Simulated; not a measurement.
One change: `NC=O` becomes `O=CNCF`.

PBE0-D4/def2-TZVP geometries, multiplicity 1. Each molecule was computed in one conformer, which needn't be the lowest.

| property | `NC=O` |
| --- | --- |
| HOMO energy (PBE/def2-TZVPP) / eV | -5.94 |
| HOMO–LUMO gap (ωB97M-V/def2-TZVPP) / eV | 12.39 |
| HOMO energy (PBE0/def2-TZVPP) / eV | -7.59 |
| HOMO energy (ωB97M-V/def2-TZVPP) / eV | -10.04 |
| HOMO–LUMO gap (PBE/def2-TZVPP) / eV | 5.39 |
| size of the dipole moment (ωB97M-V/def2-TZVPP) / D | 3.96 |

Problem. Give the same properties after the change, and the shifts. (Best estimate.)

Solution. The calculation gave: 
```
                                          property  `O=CNCF`  shift
                 HOMO energy (PBE/def2-TZVPP) / eV     -6.30  -0.36
           HOMO–LUMO gap (ωB97M-V/def2-TZVPP) / eV     12.57   0.18
                HOMO energy (PBE0/def2-TZVPP) / eV     -7.96  -0.37
             HOMO energy (ωB97M-V/def2-TZVPP) / eV    -10.40  -0.36
               HOMO–LUMO gap (PBE/def2-TZVPP) / eV      5.16  -0.23
size of the dipole moment (ωB97M-V/def2-TZVPP) / D      3.80  -0.16
```

With PBE0 the HOMO falls by 0.37 eV and the LUMO falls by 0.60 eV, so the gap narrows by about 0.23 eV. PBE moves the HOMO by -0.36 eV and ωB97M-V by -0.36 eV. The zero-point energy changes by 58.5 kJ/mol with +9 modes. Dipoles are sizes alone; their direction can turn.

Positive LUMOs are unbound, so they and the gaps depend on the basis.

Wall times of runs on species here (6 to 9 atoms): PBE0-D4/def2-TZVPP single point (2 runs), 0.3 to 2.7 s each; B97M-V/def2-TZVPP single point (2 runs), 0.85 to 8 s each; wB97M-V/def2-TZVPP single point (2 runs), 0.9 to 9 s each; PBE0-D4/def2-TZVP relaxation (2 runs), 1.9 to 81 s each; PBE0-D4/def2-TZVP vibrational analysis (2 runs), 7 s to 2 min each. They ran on 2 to 4 threads of AMD EPYC 7B13 or AMD EPYC 9R45. The hosts were shared, and the program was a development build.
